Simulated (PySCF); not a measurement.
# methanesulfonic acid: adiabatic energies of losing or gaining an electron at several levels

Structure: `CS(=O)(=O)O` (CH4O3S).

All levels share the PBE0-D3(BJ)/ma-def2-SVP structures and the GFN2-xTB thermal terms; only the single-point energies (PySCF) change. Values are adiabatic energies of losing or gaining an electron (0 K, eV).

| level | ionisation energy to the radical cation | time |
| --- | --- | --- |
| PBE0-D3(BJ)/6-31G | 10.48 | 58 s |
| r2SCAN-D3(BJ)/ma-def2-TZVP (grid 3) | 10.51 | 13 min |
| PBE0-D3(BJ)/ma-def2-TZVP | 10.67 | – |
| PBE0-D3(BJ)/6-31+G* | 10.67 | 100 s |
| PBE0-D3(BJ)/6-311++G(2d,2p) | 10.67 | 4 min |

Times are wall times for all single points of a level on 1 thread of Arm Neoverse N1, a shared host; the dash marks the run that also made the structures. r2SCAN ran on a slower path of this set-up, which computes the density-fitting integrals anew in every SCF cycle while the other levels store them. So the times needn't show the usual order of cost, and those levels read slower than they are.

The spread: 0.19 eV, from 10.48 to 10.67.
